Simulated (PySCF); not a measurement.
The electron affinity along the halogens

Calculated with PySCF 2.14 from differences of total energies of unrestricted determinants, without spin-orbit coupling. Values in eV. The last column holds reference values (measured affinities from photodetachment; the arrow runs from anion to atom). Unmarked ones compare directly (S terms, centres of terms, or small fine structure); those marked * lie between the lowest fine-structure levels and include a spin-orbit shift.

```tsv
element	configurations	UHF	SCS-MP2 (valence and next inner shell)	CCSD(T) (valence and next inner shell)	PBE	CCSD (valence)	CCSD(T) (valence)	reference
F (x2c-TZVPPall with one added diffuse shell each of s, p, d type, spin-free X2C)	[Ne] → [He] 2s2 2p5	1.178	3.394	3.258	3.638	3.097	3.254	3.401
Cl (x2c-TZVPPall with one added diffuse shell each of s, p, d type, spin-free X2C)	[Ar] → [Ne] 3s2 3p5	2.371	3.485	3.450	3.641	3.368	3.449	3.613 *
Br (x2c-TZVPPall with one added diffuse shell each of s, p, d type, spin-free X2C)	[Kr] → [Ar] 3d10 4s2 4p5	2.356	3.307	3.308	3.457	n/a	n/a	3.364 *
I (x2c-TZVPPall with one added diffuse shell each of s, p, d, f type, spin-free X2C)	[Xe] → [Kr] 4d10 5s2 5p5	2.333	3.185	3.181	3.276	3.098	3.158	3.059 *
At (x2c-TZVPPall with one added diffuse shell each of s, p, d, f type, spin-free X2C)	[Rn] → [Xe] 4f14 5d10 6s2 6p5	2.138	2.987	2.992	3.082	2.891	2.955	2.416 *
```

The highest occupied level of the anion is positive for F⁻ at PBE; Cl⁻ at PBE; Br⁻ at PBE, so there the basis helps to hold the electron.

"Valence" correlates the outer s and p shells and, in groups 3 to 12 and the f block, the outer d or f shell, open or full, or the next shell where the ion has no valence electron left; the wider scheme adds the next inner shell.
